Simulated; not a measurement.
Reaction: C3H5 (SMILES [CH]1CC1, doublet) → C3H5 (SMILES [CH]=CC, doublet)
Each species at its own B3LYP-D3(BJ)/def2-TZVP minimum.

Property: isomerisation energy (enthalpy at 298 K, B3LYP-D3(BJ) rigid-rotor harmonic-oscillator terms), in kJ/mol. Open shells are spin-unrestricted; no spin-orbit coupling. CBS(X,Y): correlation extrapolated as X^-3, Hartree-Fock from the larger set. A bracket is a step between two methods taken in the basis named. Functionals run without relativity, which enters their misses. Double hybrids freeze cores in their MP2 part. 'core' is core correlation in cc-pwCVTZ, 'X2C' scalar relativity in cc-pVTZ-DK, both at CCSD(T). The UHF reference of C3H5 ([CH]=CC, doublet) is spin-contaminated (<S^2> up to 0.18 over the pure value in the sets run).

CCSD(T)/CBS(cc-pVTZ,cc-pVQZ) + [CCSDT(Q) - CCSD(T)]/cc-pVDZ + core + X2C gives -23.8 kJ/mol.

### Question
What does PBE/def2-TZVPD give here, and how do the other levels compare?

### Answer
PBE gives -10.4 kJ/mol, 13.4 kJ/mol above it. Differences of the others: B3LYP/def2-TZVPD -2.2; PBE0/def2-TZVPD 18.9; wB97M-V/def2-TZVPD 8.9; B2PLYP/def2-TZVPD 0.2; CCSD(T)/CBS(cc-pVTZ,cc-pVQZ) + core + X2C 1.8 kJ/mol. Nearer than PBE: B3LYP/def2-TZVPD, wB97M-V/def2-TZVPD, B2PLYP/def2-TZVPD, CCSD(T)/CBS(cc-pVTZ,cc-pVQZ) + core + X2C.
